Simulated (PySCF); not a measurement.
Lewis adducts of Al(Cl)3. Isolated molecules, 0 K electronic values unless said otherwise. One relaxed conformer stands for each flexible species; it need not be the lowest. Strings in code marks are SMILES. Quantity: electronic binding energy of the ligand (relaxed singlet parts, no counterpoise or zero-point term). Level 1: PBE-D3(BJ)/def2-TZVP // PBE0-D3(BJ)/def2-SVP (PySCF). Level 2: TPSSh-D3(BJ)/def2-TZVP // PBE0-D3(BJ)/def2-SVP (PySCF).

| case | level 1 (kcal/mol) | level 2 (kcal/mol) |
|---|---|---|
| H2O: [Al(Cl)3(H2O)] | 27.8 | 29.5 |
| CH3CN: [Al(Cl)3(CH3CN)] | 28.3 | 30.5 |
| CH3OH: [Al(Cl)3(CH3OH)] | 30.8 | 33.4 |
| O(CH3)2: [Al(Cl)3(O(CH3)2)] | 31.2 | 34.5 |
| pyridine: [Al(Cl)3(pyridine)] | 40.6 | withheld |
| N(CH3)3: [Al(Cl)3(N(CH3)3)] | 43.0 | 46.6 |

Problem. Fit level 2 = a + b·x to the 5 complete rows by least squares, with x = level 1 in kcal/mol. Give a, b and the rms residual, and predict the withheld value.

Solution. Means of the 5 rows: x̄ = 32.22, ȳ = 34.9 kcal/mol. Σ(x − x̄)² = 154.17 and Σ(x − x̄)(y − ȳ) = 169.78, so b = 1.101 and a = ȳ − b·x̄ = -0.57 kcal/mol. The rms residual is 0.41 kcal/mol. At x = 40.6 the line gives 44.1 kcal/mol. The run for pyridine: [Al(Cl)3(pyridine)] gave 43.5 kcal/mol, so the line is off by 0.6 kcal/mol, within twice the rms residual.

Codes: PySCF.
